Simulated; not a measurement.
# CHAl (singlet): wave-function methods side by side at angle C2–Al1–H3 = 101.7°, 6-31G

How much of the correlation energy of CHAl (singlet) does each wave-function method recover here?

The runs use an electronic-structure code, Gaussian basis; 6-31G, core rule «outside noble gas», up to 6 orbitals frozen.

The runs, in order: UHF; CCSD(T) on RHF; CCSD(T) on UHF; BCCD(T) on RHF; CISD; CCSDT(Q) on RHF; CCSDT(Q) on UHF; CCSDTQ on RHF; CCSDTQ on UHF; CASSCF and MRCISD+Q, 2 electrons in 2 orbitals; CASSCF and NEVPT2, 2 electrons in 2 orbitals; CASSCF and MRCISD+Q, 8 electrons in 9 orbitals; CASSCF and NEVPT2, 8 electrons in 9 orbitals; Full CI.

16 further runs of the same task are left out: 1 for a mislabelled method, 2 for a known fault of the program, 11 that didn't finish, 2 set aside as unsound or not needed.

## 1. The system

The geometry derives from a PBE0/def2-TZVP stationary point (not a proven minimum). One angle is set to the value named; bond lengths are kept.

3 atoms, charge 0, spin multiplicity 1.

Atoms are counted from 1 here; the program's logs count them from 0.

Bond lengths: Al1–C2 1.924 Å, Al1–H3 1.591 Å. Angles: C2–Al1–H3 101.7°.

## 2. UHF

File in.yaml:

```yaml
crystal:
  periodic: [false, false, false]
  atoms:
    - {symbol: Al, position_ang: [-0.389964, 0.000000, 0.416811]}
    - {symbol: C, position_ang: [0.824461, 0.000000, -1.074877]}
    - {symbol: H, position_ang: [0.614588, 0.000000, 1.650711]}
basis:
  gaussian: {orbitals: 6-31G}
magnetization: {spin_polarized: true, initial_magnetization: 0}
hamiltonian: {xc: hf}
output: {orbitals: {seedname: orbitals}}
```

The run is started by

```console
$ dft run in.yaml --threads 1 --pin off --events-out ev --progress --plain --max-ram 2393MiB
```

After this run come: CCSD(T) on RHF; CCSD(T) on UHF; BCCD(T) on RHF; CISD; CCSDT(Q) on RHF; CCSDT(Q) on UHF; CCSDTQ on RHF; CCSDTQ on UHF; CASSCF and MRCISD+Q, 2 electrons in 2 orbitals; CASSCF and NEVPT2, 2 electrons in 2 orbitals; CASSCF and MRCISD+Q, 8 electrons in 9 orbitals; CASSCF and NEVPT2, 8 electrons in 9 orbitals; Full CI.

**Question.** What will the summary of the whole plan be? Wanted: FCI below the RHF energy; RMP2 from FCI; RCCSD from FCI; RCCSD(T) from FCI; RCCSDT(Q) from FCI; NEVPT2 pair from FCI; MRCISD+Q pair from FCI; NEVPT2 valence from FCI; T1 diagnostic.

The runs gave:

```
                         quantity                                 value
         FCI below the RHF energy                            -4.5942 eV
                    RMP2 from FCI                           +1328.0 meV
                   RCCSD from FCI                            +363.9 meV
                RCCSD(T) from FCI                             +79.1 meV
               RCCSDT(Q) from FCI                              -3.5 meV
             NEVPT2 pair from FCI                           +1225.8 meV
           MRCISD+Q pair from FCI                            +286.9 meV
          NEVPT2 valence from FCI                            +255.9 meV
levels within 1 kcal/mol (43 meV)  RCCSDT(Q), RCCSDTQ, MRCISD+Q valence
                    T1 diagnostic                                 0.064
   effectively unpaired electrons                                  0.74
```

What this shows: RCCSD(T) lands +79.1 meV from the yardstick (1.7 % of the correlation energy). RCCSDT(Q) falls below full CI, which methods that aren't variational can do. The occupations show some static correlation. Of the multireference levels listed MRCISD+Q valence comes nearest in total energy (+37.4 meV), which doesn't show that its space is the better one. Coupled cluster took another determinant than the lowest Hartree-Fock one. These misses are within one basis, not against nature.

Run times: 14 timed runs behind this (inputs of 3 atoms) took 0.51 to 78 s of wall time each (median 2.4 s), on one thread of Arm Neoverse V2. Among them: BCCD(T)/6-31G, 1.2 s; CCSD(T)/6-31G (2 runs), 1.2 to 3.9 s each; CCSDT(Q)/6-31G (2 runs), 1.9 to 8.5 s each; CCSDTQ/6-31G (2 runs), 9 to 45 s each. The times give a sense of scale, and aren't a controlled comparison. The hosts were shared, and the program was a development build.
